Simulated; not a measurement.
Input file:

```yaml
crystal:
  periodic: [false, false, false]
  atoms:
    - { symbol: B, position_ang: [0.047325, -0.611989, 0.412459] }
    - { symbol: "N", position_ang: [1.134271, 0.427794, 0.757914] }
    - { symbol: H, position_ang: [0.418037, -1.576362, -0.225866] }
    - { symbol: H, position_ang: [-0.836899, -0.718766, 1.238984] }
    - { symbol: H, position_ang: [0.234026, 0.823277, -0.208755] }
    - { symbol: P, position_ang: [-1.07886, 0.698871, -1.301503] }
    - { symbol: H, position_ang: [2.095532, 0.274425, 0.443774] }
    - { symbol: H, position_ang: [1.090076, 0.914388, 1.656505] }
    - { symbol: H, position_ang: [-0.859594, -0.440181, -2.138279] }
    - { symbol: H, position_ang: [-2.244014, 0.208542, -0.635135] }
basis:
  gaussian: { orbitals: def2-SVP }
hamiltonian:
  xc: pbe
md:
  timestep: 0.5
  n_steps: 200
  ensemble: nve
  temperature: 100.0
  initial_velocities: maxwell_boltzmann
  seed: 4738
```

Command:

```bash
$ dft run input.yaml --threads 2 --pin off --max-ram 3072MiB --backend cpu --events-out ev --progress --plain --runs-dir out
```

Hardware: 2 threads of AMD EPYC 9R14 (Zen 4), with other jobs on the host.

Task: Roughly how long does this run take, and how much memory?

Result: 2.2 min, with a peak of 0.13 GiB, for 201 ionic steps.
